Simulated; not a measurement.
A rate constant, worked out

An elementary step of CH3F2 (charge -1), closed shell ([CH₃F ([CH3][F]) + F]⁻ → [CH₃F ([CH3][F]) + F]⁻; F–C broken or loosened, C–F formed or tightened). The start structure is the reactant molecule, and the electronic barrier above it is 0.572 eV by CCSD(T) at an estimated basis limit (MP2 extrapolated from triple and quadruple zeta, plus CCSD(T) − MP2 in triple zeta). Basis: def2-TZVPPD and def2-QZVPPD; cores frozen in the correlated methods. Extrapolation: Hartree–Fock as exp(−7.88 √X), correlation as X^−2.97. Harmonic wavenumbers at PBE0-D4/def2-TZVPD, in cm⁻¹:

Start: 112, 112, 170, 913, 1110, 1110, 1361, 1459, 1459, 3111, 3216, 3216.

Saddle: 522i, 343, 343, 365, 1103, 1104, 1236, 1381, 1381, 3162, 3353, 3353.

(1) Work out the transition-state-theory rate constant at 600 K from these numbers alone (harmonic vibrations; rotation, path degeneracy and anharmonicity left out), and the Wigner tunnelling factor. Use 1 cm⁻¹ = 1.2398 × 10⁻⁴ eV and k_B = 8.617 × 10⁻⁵ eV/K.

No T1 diagnostic of these runs exceeds 0.020.

Results:

(1) Zero-point energies, half the sums: start 17349/2 cm⁻¹ = 1.0755 eV; saddle, real modes only, 17124/2 cm⁻¹ = 1.0616 eV.
Barrier with zero-point energy: 0.572 + 1.0616 − 1.0755 = 0.5581 eV.
k_BT = 0.05170 eV, so the barrier is 10.79 k_BT.
Vibrational partition functions from the zero-point level, ln q = −Σ ln(1 − exp(−hν/k_BT)): start 4.352, saddle 1.972.
k = (k_BT/h) exp(ln q‡ − ln q) exp(−E0/k_BT), with log₁₀(k_BT/h in s⁻¹) = 13.10: log₁₀ k = 13.10 + (-2.380 − 10.79)/2.3026 = 7.38, so k ≈ 2 × 10^(7) s⁻¹.
Wigner factor: 1 + (hν‡/k_BT)²/24 = 1 + (1.25)²/24 = 1.07. A change of 1 kcal/mol (0.043 eV) in the barrier would change k by a factor of 2.3 at this temperature.

Labels in which every atom is bracketed show which atoms are joined, not bond orders.

For scale, one of the runs: CCSD(T)/def2-TZVPPD, 168 basis functions, launched by `dft run in.yaml --threads 2 --pin off --events-out ev --progress --plain --max-ram 4352MiB`. Time: 23 s of wall clock on 2 CPU threads of an Arm Neoverse N1; the host was shared. Peak host memory: 1.1 GiB.
